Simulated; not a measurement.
# Nudged elastic band run: CH$_{4}$BCl

The input (input.yaml):

```yaml
crystal:
  periodic: [false, false, false]
  atoms:
    - { symbol: B, position_ang: [0.243375, -0.048313, 0.367219] }
    - { symbol: H, position_ang: [-0.062711, -0.331985, 1.509281] }
    - { symbol: C, position_ang: [1.72627, 0.0264, -0.106907] }
    - { symbol: H, position_ang: [2.20853, -0.961389, 0.071981] }
    - { symbol: H, position_ang: [1.873832, 0.314665, -1.164582] }
    - { symbol: H, position_ang: [2.285559, 0.731026, 0.548523] }
    - { symbol: Cl, position_ang: [-1.104155, 0.269497, -0.725615] }
basis:
  gaussian: { orbitals: def2-SVP }
hamiltonian:
  xc: pbe
neb:
  order_check: false
  images: 5
  f_tol: 0.03
  max_iterations: 60
  final_atoms:
    - { symbol: B, position_ang: [-1.68192733, 0.00440891, 0.48926866] }
    - { symbol: H, position_ang: [1.32455197, 0.17613028, 1.03519577] }
    - { symbol: C, position_ang: [2.09116659, 0.04398921, 0.24766803] }
    - { symbol: H, position_ang: [2.09020411, -1.00794135, -0.09487811] }
    - { symbol: H, position_ang: [1.86330457, 0.71022662, -0.60553353] }
    - { symbol: H, position_ang: [3.08700518, 0.29737738, 0.65682041] }
    - { symbol: Cl, position_ang: [-1.60360509, -0.22429005, -1.22864122] }
  initial_path:
    images:
      - { positions_ang: [[0.243375, -0.048313, 0.367219], [-0.062711, -0.331985, 1.509281], [1.72627, 0.0264, -0.106907], [2.20853, -0.961389, 0.071981], [1.873832, 0.314665, -1.164582], [2.285559, 0.731026, 0.548523], [-1.104155, 0.269497, -0.725615]] }
      - { positions_ang: [[0.16220708, -0.02881631, 0.24568686], [0.17900964, -0.21743965, 1.41438831], [1.74756976, 0.01521427, -0.00842525], [2.17513025, -0.99354797, 0.05620624], [1.80135009, 0.37496485, -1.04037521], [2.37929702, 0.66299179, 0.62390624], [-1.27386385, 0.18653402, -0.79148719]] }
      - { positions_ang: [[0.08103915, -0.00931963, 0.12415472], [0.42073029, -0.10289429, 1.31949563], [1.76886953, 0.00402855, 0.0900565], [2.14173051, -1.02570694, 0.04043147], [1.72886819, 0.43526469, -0.91616841], [2.47303505, 0.59495759, 0.69928948], [-1.44357271, 0.10357104, -0.85735939]] }
      - { positions_ang: [[-0.00012877, 0.01017706, 0.00262258], [0.66245093, 0.01165106, 1.22460294], [1.79016929, -0.00715718, 0.18853825], [2.10833076, -1.05786592, 0.02465671], [1.65638628, 0.49556454, -0.79196162], [2.56677307, 0.52692338, 0.77467273], [-1.61328156, 0.02060806, -0.92323158]] }
      - { positions_ang: [[-0.56072829, 0.00825434, 0.16483794], [0.88315128, 0.06647747, 1.16146722], [1.89050172, 0.00989162, 0.20824817], [2.10228854, -1.04122439, -0.01518823], [1.72535904, 0.56711856, -0.72981892], [2.74018377, 0.45040804, 0.73538862], [-1.61005607, -0.06102464, -1.0250348]] }
      - { positions_ang: [[-1.12132781, 0.00633163, 0.3270533], [1.10385163, 0.12130387, 1.09833149], [1.99083415, 0.02694041, 0.2279581], [2.09624633, -1.02458287, -0.05503317], [1.79433181, 0.63867259, -0.66767623], [2.91359448, 0.37389271, 0.69610452], [-1.60683058, -0.14265735, -1.12683801]] }
      - { positions_ang: [[-1.68192733, 0.00440891, 0.48926866], [1.32455197, 0.17613028, 1.03519577], [2.09116659, 0.04398921, 0.24766803], [2.09020411, -1.00794135, -0.09487811], [1.86330457, 0.71022662, -0.60553353], [3.08700518, 0.29737738, 0.65682041], [-1.60360509, -0.22429005, -1.22864122]] }
```

Launched with:

```bash
$ dft run input.yaml --threads 1 --pin off --max-ram 2048MiB --backend cpu --events-out ev --progress --plain --runs-dir out
```

Output, in part (warnings, iteration lines, the closing report on the highest movable image, with atoms numbered from 0):

```
NEB end point (image 0): max|allowed force component| = 6.409e-3 eV/Å (the criterion of neb.relax_end_points is 1.000e-2)
NEB end point (image 6): max|allowed force component| = 1.399e-2 eV/Å (the criterion of neb.relax_end_points is 1.000e-2)
NEB iter   1: max|band force component| = 6.419e0 eV/Å  barrier→ = 5.5391 eV  barrier← = 2.5342 eV  Δτ_max = 0.2000 Å  (196 SCF iters)
NEB iter   2: max|band force component| = 3.810e0 eV/Å  barrier→ = 4.2634 eV  barrier← = 1.2584 eV  Δτ_max = 0.1956 Å  (163 SCF iters)
NEB iter   3: max|band force component| = 2.962e0 eV/Å  barrier→ = 4.2447 eV  barrier← = 1.2398 eV  Δτ_max = 0.1981 Å  (156 SCF iters)
NEB iter   4: max|band force component| = 1.171e0 eV/Å  barrier→ = 4.2494 eV  barrier← = 1.2445 eV  Δτ_max = 0.1768 Å  (149 SCF iters)
NEB iter   5: max|band force component| = 6.781e-1 eV/Å  barrier→ = 4.2129 eV  barrier← = 1.2080 eV  Δτ_max = 0.1140 Å  (144 SCF iters)
NEB iter   6: max|band force component| = 6.394e-1 eV/Å  barrier→ = 4.1767 eV  barrier← = 1.1718 eV  CI = image 3  Δτ_max = 0.0693 Å  (137 SCF iters)
NEB iter   7: max|band force component| = 2.494e-1 eV/Å  barrier→ = 4.1921 eV  barrier← = 1.1871 eV  CI = image 3  Δτ_max = 0.0353 Å  (137 SCF iters)
NEB iter   8: max|band force component| = 1.434e-1 eV/Å  barrier→ = 4.1852 eV  barrier← = 1.1803 eV  CI = image 3  Δτ_max = 0.0753 Å  (136 SCF iters)
NEB iter   9: max|band force component| = 1.872e-1 eV/Å  barrier→ = 4.1811 eV  barrier← = 1.1761 eV  CI = image 3  Δτ_max = 0.0262 Å  (137 SCF iters)
NEB iter  10: max|band force component| = 2.051e-1 eV/Å  barrier→ = 4.1797 eV  barrier← = 1.1748 eV  CI = image 3  Δτ_max = 0.0131 Å  (135 SCF iters)
NEB iter  11: max|band force component| = 6.424e-2 eV/Å  barrier→ = 4.1794 eV  barrier← = 1.1745 eV  CI = image 3  Δτ_max = 0.0262 Å  (135 SCF iters)
NEB iter  12: max|band force component| = 4.314e-2 eV/Å  barrier→ = 4.1791 eV  barrier← = 1.1742 eV  CI = image 3  Δτ_max = 0.0027 Å  (135 SCF iters)
NEB iter  13: max|band force component| = 1.737e-2 eV/Å  barrier→ = 4.1791 eV  barrier← = 1.1742 eV  CI = image 3  Δτ_max = 0.0000 Å  (243 SCF iters)
Total energy: -14284.82267538 eV, -524.9575507196 hartree
Atom 0 at    -0.340881     0.104314     0.534992 Å, force    -0.003587     0.001720    -0.003348 eV/Å
Atom 1 at     0.746226     0.299754     1.138414 Å, force    -0.003838    -0.000531     0.000591 eV/Å
Atom 2 at     1.721694     0.013769     0.070590 Å, force     0.011415    -0.005472    -0.004881 eV/Å
Atom 3 at     1.765267    -1.039571    -0.263027 Å, force    -0.001126     0.001387     0.000686 eV/Å
Atom 4 at     1.734150     0.730426    -0.771354 Å, force    -0.003051     0.000716     0.003027 eV/Å
Atom 5 at     2.524840     0.236960     0.801335 Å, force    -0.001977     0.001486    -0.000684 eV/Å
Atom 6 at    -0.980596    -0.345751    -1.011050 Å, force     0.002165     0.000694     0.004609 eV/Å
Dipole moment:     0.324377    -0.056713    -0.223114 e Å
```

The forces met the threshold. Neighbouring images differ by up to 3.2 eV, so the band resolves the path poorly. A vibrational analysis at the climbing image gives one clearly imaginary mode, 1238i cm⁻¹: a first-order saddle point. The orbitals stay closed-shell, which can raise the energy where a bond breaks towards radicals; this wasn't checked here.

Final band (atoms are numbered from 1 in the order of the input):

```csv
image,path coordinate (Å),energy (eV),B1–H2 (Å),B1–C3 (Å),H2–C3 (Å)
0,0.00,0.00,1.22,1.56,2.44
1,0.76,0.01,1.22,1.56,2.45
2,1.52,1.00,1.17,1.59,2.02
3,2.29,4.18,1.26,2.12,1.47
4,2.94,3.25,1.79,2.67,1.14
5,3.59,3.03,2.43,3.27,1.11
6,4.25,3.00,3.06,3.78,1.11
```

The run took 45 s on 1 thread of Intel(R) Xeon(R) 6975P-C (Granite Rapids), with other jobs on the host, peak memory 0.13 GiB.
